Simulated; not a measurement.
A run for the program: R-B3LYP/def2-TZVPPD on C2H2 (SMILES C#C). Files ending in .json are basis or fitting sets from the Basis Set Exchange.

Input:
```yaml
crystal:
  periodic: [false, false, false]
  atoms:
    - {symbol: C, position_ang: [-0.62497914, -0.19020078, -0.08033622]}
    - {symbol: C, position_ang: [0.52170081, 0.15034044, -0.12776800]}
    - {symbol: H, position_ang: [-1.64276697, -0.49245405, -0.03192352]}
    - {symbol: H, position_ang: [1.53995539, 0.45277631, -0.16360268]}
basis:
  gaussian:
    orbitals: def2-TZVPPD.json
hamiltonian:
  xc: {name: B3LYP}
scf: {lower_state_search: off}
```

The log:

```
WARN dft: RAYON_NUM_THREADS=1 ignored (pool sized by the plan → 1); use --threads N
Functional definition: B3LYP
these checks for a lower state are left out or cut short: stability, starts, cluster_reference, orbital_swaps, neighbouring_geometries, increment
integrals: 0.01 GiB planned
466 factors; their error is unknown
mean field: 0.23 GiB planned
mean field evaluation 1: about -2100.4798 eV, gradient 4.4e1 eV
mean field evaluation 2: about -2099.3051 eV, gradient 4.8e1 eV
mean field evaluation 4: about -2105.2326 eV, gradient 1.6e-1 eV
mean field evaluation 8: about -2105.2292 eV, gradient 3.3e-2 eV
mean field evaluation 16: about -2105.2292 eV, gradient 1.2e-5 eV
mean field -2105.22923570 eV, -77.3657474363 hartree, gradient 6.6e-7 eV, S^2 0.000000; 0 other end points of the search recorded, 0 dependent functions left out
reference -2105.22942132 eV, -77.3657542576 hartree; 7, 7 occupied and 101, 101 virtual orbitals, 466 factors
Total energy: -2105.22942132 eV, -77.3657542576 hartree
Checks for a lower state left out: stability, starts, cluster_reference, orbital_swaps, neighbouring_geometries, increment
```

The run converged.

Cost: very roughly 0.4 core-seconds.
